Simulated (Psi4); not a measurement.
# CH4BN (SMILES [BH3-][N+]#C) at B3LYP/aug-cc-pVDZ (sweep point 4)

Aim: the vertical ionisation energy of CH4BN at B3LYP/aug-cc-pVDZ (sweep point 4), from 2 runs. Input form: a Python script.

Program for the calculation: Psi4 1.11.

4 further runs of the same task are left out: 4 set aside as unsound or not needed.

## (1) The structure to begin with

CH4BN has 7 atoms, charge 0, and is taken as a singlet. As SMILES, `[BH3-][N+]#C`. The coordinates come from a GFN2-xTB relaxation.

Bond lengths: B1–N2 1.446 Å, N2–C3 1.149 Å, B1–H4 1.191 Å, B1–H5 1.191 Å, B1–H6 1.191 Å, C3–H7 1.052 Å. Angles: B1–N2–C3 179.8°, N2–B1–H4 105.9°, N2–B1–H5 105.9°, N2–B1–H6 105.8°, N2–C3–H7 179.8°, H4–B1–H5 112.8°, H4–B1–H6 112.8°, H5–B1–H6 112.8°.

## (2) The energy at B3LYP/aug-cc-pVDZ (sweep point 4)

Contents of run.py:

```python
import psi4

psi4.set_memory(1600000000)
psi4.set_num_threads(1)
psi4.core.set_output_file('psi4.out', False)

molecule = psi4.geometry("""
B     -0.679270     0.619350    -0.271430
N      0.343100    -0.317340     0.137940
C      1.158210    -1.058740     0.463380
H     -1.600190    -0.041380    -0.638300
H     -0.196850     1.266380    -1.147890
H     -0.931780     1.266950     0.696120
H      1.906790    -1.735220     0.760180
units angstrom
symmetry c1
""")

psi4.set_options({
    'reference': 'rks',
    'puream': True,
    'scf_type': 'pk',
    'dft_radial_points': 99,
    'dft_spherical_points': 590,
    'd_convergence': 1e-05,
    'e_convergence': 1e-05,
})

e, wfn = psi4.energy('b3lyp/aug-cc-pVDZ', return_wfn=True)
print('E =', round(e, 9))
for k, v in sorted(psi4.core.scalar_variables().items()):
    print(f'{k:45s} {v:18.10f}')
```

Command:

```
$ python run.py
```

psi4.out:

```text
=> Loading Basis Set <=

    Name: AUG-CC-PVDZ
    Role: ORBITAL
    Keyword: BASIS

         ---------------------------------------------------------
                                   SCF
                              RKS Reference
                        1 Threads,   1525 MiB Core
         ---------------------------------------------------------

  ==> Geometry <==

    Molecular point group: c1
    Full point group: C1

    Geometry (in Angstrom), charge = 0, multiplicity = 1:

       Center              X                  Y                   Z               Mass
    ------------   -----------------  -----------------  -----------------  -----------------
         B           -0.932566525948     0.852451683653    -0.373063599276    11.009305360000
         N            0.089803474052    -0.084238316347     0.036306400724    14.003074004430
         C            0.904913474052    -0.825638316347     0.361746400724    12.000000000000
         H           -1.853486525948     0.191721683653    -0.739933599276     1.007825032230
         H           -0.450146525948     1.499481683653    -1.249523599276     1.007825032230
         H           -1.185076525948     1.500051683653     0.594486400724     1.007825032230
         H            1.653493474052    -1.502118316347     0.658546400724     1.007825032230

  Running in c1 symmetry.

  Rotational constants: A =      4.24567  B =      0.30915  C =      0.30914 [cm^-1]
  Rotational constants: A = 127281.88022  B =   9267.95363  C =   9267.81723 [MHz]
  Nuclear repulsion =   59.851435501977981

  Charge       = 0
  Multiplicity = 1
  Electrons    = 22
  Nalpha       = 11
  Nbeta        = 11

  ==> Algorithm <==

  SCF Algorithm Type is PK.
  DIIS enabled.
  MOM disabled.
  Fractional occupation disabled.
  Guess Type is SAD.
  Energy threshold   = 1.00e-05
  Density threshold  = 1.00e-05
  Integral threshold = 1.00e-12

  ==> Primary Basis <==

  Basis Set: AUG-CC-PVDZ
    Blend: AUG-CC-PVDZ
    Number of shells: 47
    Number of basis functions: 105
    Number of Cartesian functions: 111
    Spherical Harmonics?: true
    Max angular momentum: 2

  ==> DFT Potential <==

   => LibXC <=

    Version 7.1.2

   => Composite Functional: B3LYP <=

    B3LYP Hyb-GGA Exchange-Correlation Functional

    Deriv               =              1
    GGA                 =           TRUE
    Meta                =          FALSE

    Exchange Hybrid     =           TRUE
    MP2 Hybrid          =          FALSE

   => Exchange Functionals <=

    0.0800   Slater exchange
    0.7200         Becke 88

   => Exact (HF) Exchange <=

    0.2000               HF

   => Correlation Functionals <=

    0.1900   Vosko, Wilk & Nusair (VWN5_RPA)
    0.8100   Lee, Yang & Parr

   => LibXC Density Thresholds  <==

    XC_HYB_GGA_XC_B3LYP:  1.00E-15

   => Molecular Quadrature <=

    Radial Scheme          =       TREUTLER
    Pruning Scheme         =           NONE
    Nuclear Scheme         =       TREUTLER

    Blocking Scheme        =         OCTREE
    BS radius alpha        =              1
    Pruning alpha          =              1
    Radial Points          =             99
    Spherical Points       =            590
    Total Points           =         393252
    Total Blocks           =           2817
    Max Points             =            256
    Max Functions          =            105
    Weights Tolerance      =       1.00E-15

  ==> Integral Setup <==

  Using in-core PK algorithm.
   Calculation information:
      Number of atoms:                   7
      Number of AO shells:              47
      Number of primitives:            103
      Number of atomic orbitals:       111
      Number of basis functions:       105

      Integral cutoff                 1.00e-12
      Number of threads:                 1

  Performing in-core PK
  Using 30974790 doubles for integral storage.
  We computed 636476 shell quartets total.
  Whereas there are 636756 unique shell quartets.

  ==> DiskJK: Disk-Based J/K Matrices <==

    J tasked:                  Yes
    K tasked:                  Yes
    wK tasked:                  No
    Memory [MiB]:              927
    Schwarz Cutoff:          1E-12

  Cached 16.7% of DFT collocation blocks in 0.188 [GiB].

  Minimum eigenvalue in the overlap matrix is 5.6908211494E-05.
  Reciprocal condition number of the overlap matrix is 5.9016524995E-06.
    Using symmetric orthogonalization.

  ==> Pre-Iterations <==

  SCF Guess: Superposition of Atomic Densities via on-the-fly atomic UHF (no occupation information).

   -------------------------
    Irrep   Nso     Nmo
   -------------------------
     A        105     105
   -------------------------
    Total     105     105
   -------------------------

  ==> Iterations <==

                        Total Energy        Delta E     RMS |[F,P]|

   @RKS iter SAD:  -119.38423192022802   -1.19384e+02   0.00000e+00
   @RKS iter   1:  -119.72556972201657   -3.41338e-01   7.50589e-03 DIIS/ADIIS
   @RKS iter   2:  -118.98199146418330    7.43578e-01   1.32618e-02 DIIS/ADIIS
   @RKS iter   3:  -120.04551941020780   -1.06353e+00   2.31773e-03 DIIS/ADIIS
   @RKS iter   4:  -120.07420970891626   -2.86903e-02   5.93942e-04 DIIS/ADIIS
   @RKS iter   5:  -120.07611636014670   -1.90665e-03   7.18929e-05 DIIS
   @RKS iter   6:  -120.07614482568277   -2.84655e-05   1.71795e-05 DIIS
   @RKS iter   7:  -120.07614633015824   -1.50448e-06   4.30998e-06 DIIS
  Energy and wave function converged.

  ==> Post-Iterations <==

   Electrons on quadrature grid:
      Ntotal   =   22.0000006855 ; deviation = 6.855e-07

    Orbital Energies [Eh]
    ---------------------

    Doubly Occupied:

       1A    -14.436041     2A    -10.298007     3A     -6.687627
       4A     -1.005421     5A     -0.684000     6A     -0.616685
       7A     -0.449584     8A     -0.449559     9A     -0.399427
      10A     -0.291536    11A     -0.291495

    Virtual:

      12A     -0.052890    13A     -0.052858    14A     -0.019018
      15A      0.008354    16A      0.031988    17A      0.031997
      18A      0.032401    19A      0.065798    20A      0.065814
      21A      0.070554    22A      0.079352    23A      0.079451
      24A      0.089588    25A      0.122619    26A      0.148736
      27A      0.148781    28A      0.153148    29A      0.176162
      30A      0.176302    31A      0.181512    32A      0.256141
      33A      0.259276    34A      0.259345    35A      0.276874
      36A      0.277001    37A      0.300953    38A      0.301205
      39A      0.308442    40A      0.340008    41A      0.361176
      42A      0.378165    43A      0.378303    44A      0.409518
      45A      0.413701    46A      0.424075    47A      0.424207
      48A      0.463868    49A      0.480687    50A      0.480783
      51A      0.512077    52A      0.512137    53A      0.514310
      54A      0.587994    55A      0.588287    56A      0.613042
      57A      0.621389    58A      0.622165    59A      0.664628
      60A      0.715472    61A      0.716261    62A      0.739188
      63A      0.739344    64A      0.760598    65A      0.793967
      66A      0.942789    67A      0.968512    68A      0.968678
      69A      0.981948    70A      1.022690    71A      1.064877
      72A      1.065135    73A      1.295541    74A      1.296202
      75A      1.315263    76A      1.371531    77A      1.371750
      78A      1.418334    79A      1.418551    80A      1.512725
      81A      1.530130    82A      1.530679    83A      1.592137
      84A      1.592296    85A      1.614020    86A      1.734118
      87A      1.796936    88A      1.797495    89A      1.914515
      90A      2.045615    91A      2.046610    92A      2.102890
      93A      2.226918    94A      2.227408    95A      2.255406
      96A      2.292137    97A      2.292625    98A      2.373477
      99A      2.374363   100A      2.374567   101A      2.749096
     102A      2.749382   103A      2.978804   104A      3.413679
     105A      4.024348

    Final Occupation by Irrep:
              A
    DOCC [    11 ]
    NA   [    11 ]
    NB   [    11 ]

  @RKS Final Energy:  -120.07614633015824

   => Energetics <=

    Nuclear Repulsion Energy =             59.8514355019779813
    One-Electron Energy =                -278.2405562748207899
    Two-Electron Energy =                 112.7556208122106511
    DFT Exchange-Correlation Energy =     -14.4426463695260825
    Empirical Dispersion Energy =           0.0000000000000000
    VV10 Nonlocal Energy =                  0.0000000000000000
    Total Energy =                       -120.0761463301582381

Computation Completed

Properties will be evaluated at   0.000000,   0.000000,   0.000000 [a0]

Properties computed using the SCF density matrix

 Multipole Moments:

 ------------------------------------------------------------------------------------
     Multipole            Electronic (a.u.)      Nuclear  (a.u.)        Total (a.u.)
 ------------------------------------------------------------------------------------

 L = 1.  Multiply by 2.5417464519 to convert [e a0] to [Debye]
 Dipole X            :          2.3102437           -0.8313729            1.4788708
 Dipole Y            :         -2.1182194            0.7708137           -1.3474057
 Dipole Z            :          0.9247195           -0.3347067            0.5900128
 Magnitude           :                                                    2.0858274

 ------------------------------------------------------------------------------------

	total time  =         15 seconds =       0.25 minutes
```

On the terminal:

```text
E = -120.07614633
CURRENT ENERGY                                   -120.0761463302
CURRENT REFERENCE ENERGY                         -120.0761463302
DD SOLVATION ENERGY                                 0.0000000000
DFT FUNCTIONAL TOTAL ENERGY                      -120.0761463302
DFT TOTAL ENERGY                                 -120.0761463302
DFT VV10 ENERGY                                     0.0000000000
DFT XC ENERGY                                     -14.4426463695
GRID ELECTRONS ALPHA                               11.0000003428
GRID ELECTRONS BETA                                11.0000003428
GRID ELECTRONS TOTAL                               22.0000006855
NUCLEAR REPULSION ENERGY                           59.8514355020
ONE-ELECTRON ENERGY                              -278.2405562748
PCM POLARIZATION ENERGY                             0.0000000000
PE ENERGY                                           0.0000000000
SCF ITERATION ENERGY                             -120.0761463302
SCF ITERATIONS                                      7.0000000000
SCF TOTAL ENERGY                                 -120.0761463302
TWO-ELECTRON ENERGY                               112.7556208122
XC GRID RADIAL POINTS                              99.0000000000
XC GRID SPHERICAL POINTS                          590.0000000000
XC GRID TOTAL POINTS                           393252.0000000000
```

Wall time 16 s (1 thread of Intel Xeon Platinum 8488C (Sapphire Rapids), shared host); peak memory 0.66 GiB.

(Continued in part 2 of 2.)
